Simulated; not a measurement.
**How the interlayer binding energy of 1T (CdI2-type) ZrSe2 moves with the method**

No measured value is used here.

| level (code) | value (meV/Å²) | cell (Å³/atom) |
|---|---|---|
| LDA | 15.6 | 23.42 |
| PBE | 1.0 | 28.62 |
| PBEsol | 5.9 | 24.60 |
| PBE-D3(BJ) | 28.7 | 24.29 |
| PBE-D4 | 20.6 | 24.88 |
| rVV10 | 24.4 | 26.02 |
| HSE06-D3(BJ) | 40.7 | 24.29 |
| PBE0-D3(BJ) | 32.7 | 24.29 |
| PBE0-D4 | 20.7 | 24.90 |

LDA: LDA has no dispersion term either, though it tends to give short spacings of layers, chains or molecules. PBE, PBEsol: the cell comes from a level without a dispersion term, which matters for the spacing of layers, chains or molecules. Values are at the level's own equilibrium cell; HSE06-D3(BJ) at the PBE-D3(BJ) cell; PBE0-D3(BJ) at the PBE-D3(BJ) cell. The program's density-functional and Hartree–Fock values are scalar-relativistic unless marked +SOC, with PAW data made under PBE.

The program is a first-principles code.
